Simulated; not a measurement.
**C3H4F2 (SMILES FC1CC1F): B3LYP/def2-SVP**

What is the energy change on altering one bond length of C3H4F2 at B3LYP/def2-SVP? 

The results are computed with an electronic-structure code.

50 further runs of the same task are left out: 50 set aside as unsound or not needed. Runs told in other sessions of the task aren't counted.

## Step 1: The system as given

The species is C3H4F2 (9 atoms), meant as a singlet with charge 0. As SMILES, `FC1CC1F`. The coordinates come from a PBE0-D4/def2-TZVP relaxation.

Bond lengths: F1–C2 1.356 Å, C2–C3 1.495 Å, C2–C4 1.489 Å, C3–C4 1.495 Å, C4–F5 1.356 Å, C2–H6 1.084 Å, C3–H7 1.083 Å, C3–H8 1.084 Å, C4–H9 1.084 Å. Some angles: F1–C2–C3 117.2°, F1–C2–C4 117.5°, C3–C2–C4 60.1°, C2–C3–C4 59.7°, C2–C4–C3 60.1°, C2–C4–F5 117.4°, C3–C4–F5 117.2°, F1–C2–H6 112.2°, C3–C2–H6 120.8°, C4–C2–H6 119.9°.

## Step 2: The energy at B3LYP/def2-SVP

Contents of molecule.yaml:

```yaml
crystal:
  periodic: [false, false, false]
  atoms:
    - {symbol: F, position_ang: [-0.169600, 1.608000, -1.012600]}
    - {symbol: C, position_ang: [0.216800, 0.825500, 0.025400]}
    - {symbol: C, position_ang: [0.580500, -0.591100, -0.284000]}
    - {symbol: C, position_ang: [-0.696000, -0.279700, 0.428900]}
    - {symbol: F, position_ang: [-1.848900, -0.425100, -0.270300]}
    - {symbol: H, position_ang: [0.755400, 1.385300, 0.781900]}
    - {symbol: H, position_ang: [1.394400, -1.070200, 0.245000]}
    - {symbol: H, position_ang: [0.461700, -0.872500, -1.323800]}
    - {symbol: H, position_ang: [-0.820200, -0.522400, 1.478400]}
basis:
  gaussian:
    orbitals: def2-SVP
hamiltonian:
  xc: {name: B3LYP}
accuracy: high
output: {orbitals: {seedname: orbitals}}
```

Command:

```console
$ dft run molecule.yaml --threads 1 --pin off --max-ram 2610MiB --events-out events.jsonl --progress --plain --runs-dir runs
```

What it wrote:

```text
Warning: RAYON_NUM_THREADS=1 ignored (pool sized by the plan → 1); use --threads N
Functional definition: B3LYP
  name "B3LYP"
  parameter a0 = 0.2
  parameter ax = 0.72
  parameter ac = 0.81
  exchange = (1 - a0 - ax)*slater_x + ax*b88_x + a0*exact_x
  correlation = (1 - ac)*vwn_rpa_c + ac*lyp_c
2132 factors; integrals over basis functions are off by at most 3.5e-9 eV
mean field evaluation 1: about -8597.6940 eV, gradient 4.2e1 eV
mean field evaluation 2: about -8597.3517 eV, gradient 4.3e1 eV
mean field evaluation 4: about -8601.6292 eV, gradient 1.8e0 eV
mean field evaluation 8: about -8601.8389 eV, gradient 1.4e-1 eV
mean field evaluation 16: about -8601.8389 eV, gradient 1.1e-5 eV
mean field -8601.83892788 eV, -316.1117500637 hartree, gradient 6.6e-8 eV, S^2 0.000000; 0 other end points of the search recorded, 0 dependent functions left out
reference -8601.83896185 eV, -316.1117513122 hartree; 20, 20 occupied and 70, 70 virtual orbitals, 2132 factors
Total energy: -8601.83896185 eV, -316.1117513122 hartree
```

Run time: 6 s. Hardware: 1 thread of Arm Neoverse V2, shared host; peak memory 0.3 GiB.

## Step 3: The distorted shape, same level

Contents of run.yaml:

```yaml
crystal:
  periodic: [false, false, false]
  atoms:
    - {symbol: F, position_ang: [-0.074563, 1.833114, -0.180784]}
    - {symbol: C, position_ang: [0.311837, 1.050614, 0.857216]}
    - {symbol: C, position_ang: [0.675537, -0.365986, 0.547816]}
    - {symbol: C, position_ang: [-0.600963, -0.054586, 1.260716]}
    - {symbol: F, position_ang: [-1.753863, -0.199986, 0.561516]}
    - {symbol: H, position_ang: [0.850437, 1.610414, 1.613716]}
    - {symbol: H, position_ang: [1.489437, -0.845086, 1.076816]}
    - {symbol: H, position_ang: [0.461700, -0.872500, -1.323800]}
    - {symbol: H, position_ang: [-0.725163, -0.297286, 2.310216]}
basis:
  gaussian:
    orbitals: def2-SVP
hamiltonian:
  xc: {name: B3LYP}
accuracy: high
output: {orbitals: {seedname: orbitals}}
```

Command:

```console
$ dft run run.yaml --threads 1 --pin off --max-ram 2610MiB --events-out events.jsonl --progress --plain --runs-dir runs
```

What it wrote:

```text
Warning: RAYON_NUM_THREADS=1 ignored (pool sized by the plan → 1); use --threads N
Functional definition: B3LYP
  name "B3LYP"
  parameter a0 = 0.2
  parameter ax = 0.72
  parameter ac = 0.81
  exchange = (1 - a0 - ax)*slater_x + ax*b88_x + a0*exact_x
  correlation = (1 - ac)*vwn_rpa_c + ac*lyp_c
2133 factors; integrals over basis functions are off by at most 3.6e-9 eV
mean field evaluation 1: about -8592.1974 eV, gradient 4.6e1 eV
mean field evaluation 2: about -8585.0473 eV, gradient 6.3e1 eV
mean field evaluation 4: about -8598.0584 eV, gradient 5.6e0 eV
mean field evaluation 8: about -8598.3138 eV, gradient 2.1e-1 eV
mean field evaluation 16: about -8598.3140 eV, gradient 1.6e-5 eV
mean field -8598.31397241 eV, -315.9822103396 hartree, gradient 9.4e-8 eV, S^2 0.000000; 0 other end points of the search recorded, 0 dependent functions left out
reference -8598.31400834 eV, -315.9822116599 hartree; 20, 20 occupied and 70, 70 virtual orbitals, 2133 factors
Total energy: -8598.31400834 eV, -315.9822116599 hartree
```

Wall time 6.3 s (1 thread of Arm Neoverse V2, shared host); peak memory 0.3 GiB.

## Step 4: Summary of results

At B3LYP/def2-SVP:

| quantity | value |
| --- | --- |
| first shape: total energy | -316.11175 Eh |
| first shape: HOMO energy | -7.83 eV |
| first shape: LUMO energy | 1.16 eV |
| first shape: HOMO–LUMO gap | 8.99 eV |
| distorted shape: total energy | -315.98221 Eh |
| distorted shape: HOMO energy | -7.88 eV |
| distorted shape: LUMO energy | -2.68 eV |
| distorted shape: HOMO–LUMO gap | 5.20 eV |
| energy change with the C3–H8 bond stretched from 1.084 to 1.951 Å | 3.525 eV |

What this shows: With the C3–H8 bond stretched from 1.084 to 1.951 Å the energy rises by 3.52 eV (81 kcal/mol). The first shape isn't relaxed at this level, so the change isn't measured from a minimum. A restricted reference can't describe the breaking bond well at this length.
